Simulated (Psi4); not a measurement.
# H2S2 (SMILES SS): TPSS/def2-TZVPP

What is the energy change on altering one bond length of H2S2 at TPSS/def2-TZVPP? 

The calculation is run with Psi4 1.11.

1 further run of the same task is left out (it didn't finish).

## Step 1: Starting point

The species is H2S2 (4 atoms), meant as a singlet with charge 0. As SMILES, `SS`. The shape is that of a PBE0-D4/def2-TZVP optimisation.

Bond lengths: S1–S2 2.046 Å, S1–H3 1.347 Å, S2–H4 1.347 Å. Angles: S1–S2–H4 98.6°, S2–S1–H3 98.6°.

## Step 2: The energy at TPSS/def2-TZVPP

Contents of h2s2.inp:

```
memory 2200 MB

molecule system {
  0 1
  S
  S 1 r2
  H 1 r3 2 a3
  H 2 r4 1 a4 3 d4

  r2 = 2.04584
  r3 = 1.346721
  a3 = 98.63407
  r4 = 1.346729
  a4 = 98.63403
  d4 = -90.49341
  symmetry c1
  no_reorient
  no_com
}

set {
  basis def2-TZVPP
  reference rks
  puream true
  e_convergence 1e-09
  d_convergence 1e-08
  scf_type pk
  dft_radial_points 99
  dft_spherical_points 590
}

E = energy('tpss')
```

Started as:

```sh
$ psi4 -n 1 h2s2.inp h2s2.out
```

h2s2.out:

```text
[...]
  Running in c1 symmetry.
[...]
  Nuclear repulsion =   85.443141699956286
[...]
  Multiplicity = 1
[...]
  Nalpha       = 17
  Nbeta        = 17
[...]
    Number of basis functions: 112
[...]
   @RKS iter   1:  -797.58508214369920   -7.54832e-02   4.82317e-03 ADIIS/DIIS
[...]
   @RKS iter  10:  -797.66083552067573   -1.75078e-11   2.30284e-09 DIIS
[...]
    Orbital Energies [Eh]
    ---------------------
    Doubly Occupied:
       1A    -88.383647     2A    -88.383647     3A     -7.762821
       4A     -7.762781     5A     -5.744488     6A     -5.744258
       7A     -5.739728     8A     -5.739681     9A     -5.732306
      10A     -5.732306    11A     -0.751949    12A     -0.620904
      13A     -0.422966    14A     -0.374964    15A     -0.328914
      16A     -0.236171    17A     -0.235227
[...]
  @RKS Final Energy:  -797.66083552067573
   => Energetics <=
    Nuclear Repulsion Energy =             85.4431416999562856
    One-Electron Energy =               -1271.3059021161450346
    Two-Electron Energy =                 440.3733248581789894
    DFT Exchange-Correlation Energy =     -52.1713999626658591
    Empirical Dispersion Energy =           0.0000000000000000
    VV10 Nonlocal Energy =                  0.0000000000000000
    Total Energy =                       -797.6608355206757324
[...]
 Multipole Moments:
 ------------------------------------------------------------------------------------
     Multipole            Electronic (a.u.)      Nuclear  (a.u.)        Total (a.u.)
 ------------------------------------------------------------------------------------
 L = 1.  Multiply by 2.5417464519 to convert [e a0] to [Debye]
 Dipole X            :         -0.8775890            1.2089474            0.3313585
 Dipole Y            :         -0.8700556            1.1985737            0.3285181
 Dipole Z            :          0.0000002            0.0000002            0.0000005
 Magnitude           :                                                    0.4666075
[...]
```

Wall time 16 s (1 thread of Intel Xeon 6975P-C (Granite Rapids), shared host); peak memory 0.89 GiB.

## Step 3: The distorted shape: energy and forces at TPSS/def2-TZVPP

Contents of job.in:

```
memory 2200 mb

molecule molecule1 {
  0 1
  S      1.328082    -0.708163     1.093327
  S      0.603822     1.202607     0.993997
  H      0.318182    -1.271543     1.783517
  H     -0.619290     1.020250    -1.090950
  symmetry c1
  no_reorient
  no_com
}

set globals {
  basis                def2-TZVPP
  puream               true
  e_convergence        1e-09
  d_convergence        1e-08
  scf_type             pk
  dft_radial_points    99
  dft_spherical_points 590
}

e, wfn = gradient("tpss", return_wfn=True)
oeprop(wfn, "WIBERG_LOWDIN_INDICES", "QUADRUPOLE", "MULLIKEN_CHARGES")
```

Started as:

```sh
$ psi4 job.in job.out -n 1
```

job.out, cut to the lines that bear on the results:

```text
[...]
  Running in c1 symmetry.
[...]
  Nuclear repulsion =   81.868102922887644
[...]
  Multiplicity = 1
[...]
  Nalpha       = 17
  Nbeta        = 17
[...]
    Number of basis functions: 112
[...]
   @RKS iter   1:  -797.40507985534907   -1.13760e-01   5.33944e-03 ADIIS/DIIS
[...]
   @RKS iter  15:  -797.55194478466240   -2.50111e-12   1.37648e-09 DIIS
[...]
  @RKS Final Energy:  -797.55194478466240
   => Energetics <=
    Nuclear Repulsion Energy =             81.8681029228876440
    One-Electron Energy =               -1263.7117436072439887
    Two-Electron Energy =                 436.2947104619258880
    DFT Exchange-Correlation Energy =     -52.0030145622319324
    Empirical Dispersion Energy =           0.0000000000000000
    VV10 Nonlocal Energy =                  0.0000000000000000
    Total Energy =                       -797.5519447846623962
[...]
  -Total Gradient:
     Atom            X                  Y                   Z
    ------   -----------------  -----------------  -----------------
       1        0.002413317004    -0.018670877738    -0.002216943152
       2        0.015747095459     0.022974259187     0.040460750455
       3        0.001949583650     0.002662924572    -0.001554227197
       4       -0.020112087873    -0.006966974539    -0.036688215974
[...]
 Multipole Moments:
 ------------------------------------------------------------------------------------
     Multipole            Electronic (a.u.)      Nuclear  (a.u.)        Total (a.u.)
 ------------------------------------------------------------------------------------
 L = 1.  Multiply by 2.5417464519 to convert [e a0] to [Debye]
 Dipole X            :        -57.8947542           57.8432997           -0.0514545
 Dipole Y            :        -15.0024032           14.4749450           -0.5274582
 Dipole Z            :        -64.1010087           64.4202931            0.3192844
 Magnitude           :                                                    0.6187102
 L = 2.  Multiply by 1.3450342976 to convert [e a0^2] to [Debye ang]
 Quadrupole XX       :       -144.5824768          123.3417395          -21.2407374
 Quadrupole XY       :         15.5678307          -15.9477335           -0.3799029
[...]
  Mulliken Charges: (a.u.)
   Center  Symbol    Alpha    Beta     Spin     Total
[...]
```

Wall time 26 s (1 thread of Intel Xeon 6975P-C (Granite Rapids), shared host); peak memory 0.85 GiB.

## Step 4: What came out

At TPSS/def2-TZVPP:

```
                                                         quantity          value
                                        first shape: total energy  -797.66084 Eh
                                       first shape: dipole moment         1.19 D
                                         first shape: HOMO energy       -6.40 eV
                                         first shape: LUMO energy       -1.75 eV
                                       first shape: HOMO–LUMO gap        4.65 eV
                                    distorted shape: total energy  -797.55194 Eh
                                   distorted shape: dipole moment         1.57 D
                                     distorted shape: HOMO energy       -6.42 eV
                                     distorted shape: LUMO energy       -4.62 eV
                                   distorted shape: HOMO–LUMO gap        1.80 eV
                        distorted shape: largest force on an atom     2.526 eV/Å
energy change with the S2–H4 bond stretched from 1.347 to 2.424 Å       2.963 eV
```

**Reading.** One bond (distorted shape) is far stretched, which a spin-restricted single reference describes badly; a broken-symmetry solution may lie lower. With the S2–H4 bond stretched from 1.347 to 2.424 Å the energy rises by 2.96 eV (286 kJ/mol). The first shape isn't relaxed at this level, so the change isn't measured from a minimum. A restricted reference can't describe the breaking bond well at this length.
